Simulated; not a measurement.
in.yaml

```yaml
crystal:
  periodic: [false, false, false]
  atoms:
    - {symbol: B, position_ang: [0.000000, 0.000000, 0.000000]}
    - {symbol: P, position_ang: [0.000000, 0.000000, 3.290000]}
basis:
  gaussian: {orbitals: "6-31G*"}
magnetization: {spin_polarized: false, initial_magnetization: 2}
correlation: {method: fic_mrcisd_q, electrons: outside_noble_gas, active_space: {window: {electrons: 4, orbitals: 3}, states: [{multiplicity: 3, weights: [1, 1, 1, 1]}], root: 3}}
scf: {lower_state_search: full}
```

```sh
$ dft run in.yaml --threads 1 --pin off --events-out ev --progress --plain --max-ram 2393MiB
```

The program prints:

```
511 factors; integrals over basis functions are off by at most 1.1e-7 eV
mean field evaluation 1: about -9934.2019 eV, gradient 1.3e1 eV
mean field evaluation 2: about -9934.2083 eV, gradient 1.3e1 eV
mean field evaluation 4: about -9935.4747 eV, gradient 6.9e0 eV
mean field evaluation 8: about -9936.2069 eV, gradient 7.4e-1 eV
mean field evaluation 16: about -9936.2167 eV, gradient 2.2e-6 eV
mean field evaluation 32: about -9935.1209 eV, gradient 4.5e0 eV
mean field evaluation 64: about -9935.3762 eV, gradient 3.0e-1 eV
mean field evaluation 96: about -9936.1250 eV, gradient 1.0e0 eV
mean field evaluation 128: about -9935.3609 eV, gradient 3.7e-1 eV
mean field evaluation 160: about -9935.3674 eV, gradient 6.9e-3 eV
mean field evaluation 192: about -9935.3456 eV, gradient 8.1e-1 eV
mean field evaluation 224: about -9935.3680 eV, gradient 1.8e-1 eV
mean field evaluation 256: about -9936.2166 eV, gradient 9.7e-2 eV
mean field evaluation 288: about -9934.9526 eV, gradient 6.3e-1 eV
mean field evaluation 320: about -9936.2167 eV, gradient 9.3e-7 eV
mean field evaluation 352: about -9935.7214 eV, gradient 2.2e-1 eV
mean field -9936.21667487 eV, -365.1492277919 hartree, gradient 2.3e-6 eV, S^2 2.000000; 22 other end points of the search recorded, 0 dependent functions left out
reference -9936.21667487 eV, -365.1492277919 hartree; 11, 9 occupied and 23, 25 virtual orbitals, 511 factors
Error: 4 states are sought, and the space of determinants holds 3 states of this symmetry and spin
```

The run gave no result to rely on (stopped by an error).

Ran on 1 thread of Intel Xeon, shared host: 1.6 s wall, 0.16 GiB peak host memory.
